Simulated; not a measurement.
**Structure relaxation of ClF3**

All numbers below come from DFT PBE, scalar-relativistic, plane waves, PAW. Cutoff 420 eV, Γ-centred k mesh, Gaussian smearing, no spin polarisation in the final step.

ClF3 was placed on the anti-Li3N structure type (P6/mmm, No. 191), with Cl in place of N, F in place of Li, at a guessed volume.

```
Cl F
1.0
     4.08181    0.00000    0.00000
    -2.04091    3.53495    0.00000
     0.00000    0.00000    4.30793
Cl F
1 3
Cartesian
  0.0000 0.0000 0.0000
  0.0000 0.0000 2.1540
  0.0000 2.3566 0.0000
  2.0409 1.1783 0.0000
```

Cell and atoms relax at zero pressure; the relaxation can't lower the symmetry of the start. After a coarse first stage the cell is made exact in the group found at 0.06 Å.

Energies over the elements count from the elements' standard structures at the same level (Cl₂, F₂ as molecules), with no empirical corrections.

Problem. Describe the relaxed structure.

Solution. It keeps P6/mmm (No. 191). The result has the Li3N structure. Conventional cell: a = 4.060 Å, c = 3.954 Å. Cl has 2 F at 1.98 Å and 6 F at 2.34 Å; F on Wyckoff site b (1 atom of the primitive cell) is coordinated by 2 Cl at 1.98 Å; F on Wyckoff site c (2 atoms of the primitive cell) has 3 Cl at 2.34 Å and 3 F at 2.34 Å.

```xyz
4
Lattice="4.0596 0.0000 0.0000 -2.0298 3.5157 0.0000 0.0000 0.0000 3.9538" Properties=species:S:1:pos:R:3 pbc="T T T"
Cl    0.0000    0.0000    0.0000
F     0.0000    0.0000    1.9769
F     0.0000    2.3438    0.0000
F     2.0298    1.1719    0.0000
```

Problem. What are its volume, energy, density and gap?

Solution. The volume per atom is 14.1 Å³, the density is 2.7 g/cm³ and the energy over the elements is 0.09 eV/atom. The gap on the 12×12×12 mesh is 0 eV (a metal).

The final run used a 12×12×12 mesh on its 4-atom cell and 0.10 eV smearing. For metals, differences of a few meV/atom aren't resolved. Symmetry constrained the relaxation, so the result can be a saddle point. The steps took roughly 60 core-seconds in all.

Cost: 3 runs of about 0.93 core-minutes in all, on Intel Xeon Processor @ 2.70GHz (shared hosts).